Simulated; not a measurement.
## CsCl-type CsAu: smallest direct gap on the k points sampled by level of theory

No measured value is used here.

| level (code) | value (eV) |
|---|---|
| LDA | 1.56 |
| PBEsol | 1.53 |
| PBEsol+SOC | 1.15 |
| r²SCAN | 1.85 |
| r²SCAN+SOC | 1.44 |
| HSE06 | [?] |
| HSE06+SOC | [?] |
| PBE0 | 2.36 |
| r²SCAN0 | [?] |

Q: Some entries are withheld; supply them.

A: 
- HSE06, value (eV): 1.79
- HSE06+SOC, value (eV): 1.42
- r²SCAN0, value (eV): 2.40

At these levels the smallest gap is indirect and lower: LDA 0.89, PBEsol 0.89, PBEsol+SOC 0.86, r²SCAN 1.30, r²SCAN+SOC 1.27, HSE06 1.15, HSE06+SOC 1.13, PBE0 1.71, r²SCAN0 1.91 eV. Computed values are for a static lattice. Spin–orbit coupling is included only where a level's name says +SOC; with heavier elements it mostly lowers gaps and can invert bands.  Values are at the measured cell; r²SCAN0 at the PBEsol cell. Cutoffs and k meshes differ between the levels. The program's density-functional and Hartree–Fock values are scalar-relativistic unless marked +SOC, with PAW data made under PBE.
